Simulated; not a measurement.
Basis-set extrapolation for C4H4S, SMILES `C=C1C=C1S` (PBE0-D4/def2-TZVP geometry, frozen core). Multiplicity 1, RHF reference.

```tsv
	def2-TZVPP	def2-QZVPP
HF	-551.279332	-551.297084
MP2 correlation	-0.794465	-0.849745
CCSD(T) correlation	-0.871105	not run
```

Energies in hartree. Use E(X) = E(∞) + A·exp(−7.88·√X) for Hartree–Fock and E(X) = E(∞) + B·X^(−2.97) for correlation, with X = 3 and 4, and add CCSD(T) minus MP2 of the smaller set to the MP2 limit.

Task: What is the CCSD(T) energy at the basis-set limit?

Result: HF limit: -551.297084 + (-0.017752) × 0.13774 = -551.29953. MP2 limit: -0.849745 + (-0.055280) × 0.74074 = -0.89069. Higher-order term: -0.871105 − (-0.794465) = -0.07664. Total: -552.26686 hartree, 305.7 kJ/mol below CCSD(T)/def2-TZVPP.

Wall times of runs on this molecule (9 atoms): PBE0-D4/def2-TZVPP single point, 4 s; PBE0-D4/def2-TZVP vibrational analysis, 2.9 min. They ran on 2 threads of Arm Neoverse V1. The hosts were shared with other jobs. The program was a development build.
